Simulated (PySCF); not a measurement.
# BH3S (SMILES BS) at FCI/STO-6G

What is the vertical singlet–triplet gap of BH3S at FCI/STO-6G? 

The calculation is run with PySCF 2.14.0.

11 further runs of the same task are left out: 11 set aside as unsound or not needed.

### 1 Starting point

The species is BH3S (5 atoms), meant as a singlet with charge 0. SMILES: `BS`. The coordinates come from a PBE0-D4/def2-TZVP relaxation.

Bond lengths: B1–S2 1.765 Å, B1–H3 1.192 Å, B1–H4 1.190 Å, S2–H5 1.344 Å. Angles: B1–S2–H5 99.2°, S2–B1–H3 115.8°, S2–B1–H4 121.4°, H3–B1–H4 122.7°.

### 2 The energy at FCI/STO-6G

calc.py reads:

```python
# BS
from pyscf import gto, scf, mcscf
from pyscf import fci

mol = gto.Mole()
mol.atom = '''
B     -0.740962    -0.795575     0.166485
S      0.305569     2.337402    -0.291585
H     -2.953453    -1.051444     0.499266
H      0.693718    -2.527698     0.140218
H      2.789425     1.898041    -0.592618
'''
mol.basis = 'sto-6g'
mol.verbose = 4
mol.charge = 0
mol.max_memory = 1860
mol.unit = 'bohr'
mol.build()

mf = scf.RHF(mol)
mf.conv_tol = 1e-10
mf.kernel()
if not mf.converged:
    mf = mf.newton().run(mf.mo_coeff, mf.mo_occ)

cas = mcscf.CASCI(mf, mf.mo_coeff.shape[-1] - 6, (mol.nelec[0] - 6, mol.nelec[1] - 6))  # full CI above the frozen core
cas.fcisolver = fci.direct_spin0.FCI(mol)  # even spin states alone
cas.kernel()
print('<S^2> = %.4f' % cas.fcisolver.spin_square(cas.ci, cas.ncas, cas.nelecas)[0])
etot = cas.e_tot
print('E(%s) = %.9f' % ('FCI', etot))
```

Started as:

```
$ OMP_NUM_THREADS=1 python calc.py
```

What it wrote:

```text
PySCF version 2.14.0

[... 57 lines left out ...]
converged SCF energy = -422.551082065282
[... 1 line left out ...]
******** <class 'pyscf.mcscf.casci.CASCI'> ********
CAS (6e+6e, 11o), ncore = 6, nvir = 0
natorb = False
canonicalization = True
sorting_mo_energy = False
******** <class 'pyscf.fci.direct_spin0.FCISolver'> ********
max. cycles = 100
conv_tol = 1e-10
davidson only = False
linear dependence = 1e-14
level shift = 0.001
max iter space = 12
nroots = 1
pspace_size = 400
spin = None
Density matrix diagonal elements [1.991618   1.97727438 1.97552955 1.97025559 1.97687506 1.95510921
 0.04819603 0.03550244 0.02866859 0.02178486 0.01918628]
CASCI converged
CASCI E = -422.647610598332  E(CI) = -28.4639350804522  S^2 = 0.0000000
<S^2> = 0.0000
E(FCI) = -422.647610598
```

Wall time 2.3 s (1 thread of Arm Neoverse V2, shared host); peak memory 0.16 GiB.

### 3 The triplet at the same level

job.py reads:

```python
from pyscf import gto, mcscf

mol = gto.M(
    atom='''
B     -0.740962    -0.795575     0.166485
S      0.305569     2.337402    -0.291585
H     -2.953453    -1.051444     0.499266
H      0.693718    -2.527698     0.140218
H      2.789425     1.898041    -0.592618
''',
    unit='bohr',
    basis='sto-6g',
    verbose=4,
    max_memory=1860,
    spin=2,
)

mf = mol.ROHF()
mf.conv_tol = 1e-10
mf.kernel()
if not mf.converged:
    mf = mf.newton().run(mf.mo_coeff, mf.mo_occ)

cas = mcscf.CASCI(mf, mf.mo_coeff.shape[-1] - 6, (mol.nelec[0] - 6, mol.nelec[1] - 6))  # full CI above the frozen core
cas.fix_spin_(ss=2.0)
cas.kernel()
e_tot = cas.e_tot
print('E = %.10f Eh' % e_tot)
```

Started as:

```
$ OMP_NUM_THREADS=1 python job.py
```

What it wrote:

```text
PySCF version 2.14.0

[... 55 lines left out ...]
converged SCF energy = -422.363267447331
[... 1 line left out ...]
******** <class 'pyscf.mcscf.casci.CASCI'> ********
CAS (7e+5e, 11o), ncore = 6, nvir = 0
natorb = False
canonicalization = True
sorting_mo_energy = False
******** <class 'pyscf.fci.addons.SpinPenaltyFCISolver'> ********
max. cycles = 200
conv_tol = 1e-08
davidson only = True
linear dependence = 1e-12
level shift = 0.001
max iter space = 12
nroots = 1
pspace_size = 400
spin = None
Density matrix diagonal elements [1.99087862 1.97168293 1.97983679 1.98078174 1.97404151 1.0040196
 0.99628573 0.03731987 0.02173515 0.02325667 0.0201614 ]
CASCI converged
CASCI E = -422.440801504065  E(CI) = -28.2565167388377  S^2 = 2.0000000
E = -422.4408015041 Eh
```

Run time: 2.6 s. Hardware: 1 thread of Arm Neoverse V2, shared host; peak memory 0.15 GiB.

### 4 Results

Level: FCI/STO-6G, 6 core orbitals frozen.

| quantity | value |
| --- | --- |
| singlet: total energy | -422.64761 Eh |
| singlet: dipole moment (Hartree–Fock density) | 0.88 D |
| singlet: HOMO energy (Hartree–Fock orbitals) | -8.45 eV |
| singlet: LUMO energy (Hartree–Fock orbitals) | 7.06 eV |
| singlet: HOMO–LUMO gap (Hartree–Fock orbitals) | 15.51 eV |
| singlet: correlation energy (6 core orbitals frozen) | -96.5 mEh |
| triplet: total energy | -422.44080 Eh |
| triplet: dipole moment (Hartree–Fock density) | 5.23 D |
| triplet: correlation energy (6 core orbitals frozen) | -77.5 mEh |
| vertical energy of the triplet above the singlet | 5.628 eV |

In words: At this shape the triplet lies 5.63 eV (130 kcal/mol) above the singlet. In a minimal basis such a difference can be off by several eV, whatever the method. Mulliken charges (singlet) of the mean-field density run from -0.07 on H4 to +0.08 on S2; they depend strongly on the basis.
